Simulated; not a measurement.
Rock-salt CsF, treated with rVV10 (PAW).

Run with plane-wave cutoff 520 eV, 10×10×10 k mesh, Fermi–Dirac smearing 0.01 eV, scalar-relativistic PAW data made under PBE.

Response to compression and expansion:

| V (Å³/atom) | P (GPa) | direct gap at Γ (eV) | smallest gap on the k mesh (eV) |
|---|---|---|---|
| 25.185 | 2.08 | 5.864 | 5.360 |
| 25.721 | 1.30 | 5.745 | 5.276 |
| 26.257 | 0.61 | 5.631 | 5.196 |
| 26.793 | 0.00 | 5.523 | 5.119 |
| 27.329 | -0.54 | 5.419 | 5.046 |
| 27.864 | -1.02 | 5.320 | 4.975 |
| 28.400 | -1.44 | 5.225 | 4.907 |

The fundamental gap (5.12 eV at the equilibrium volume, with added k points) lies elsewhere than Γ–Γ.

Spin–orbit coupling is not included.
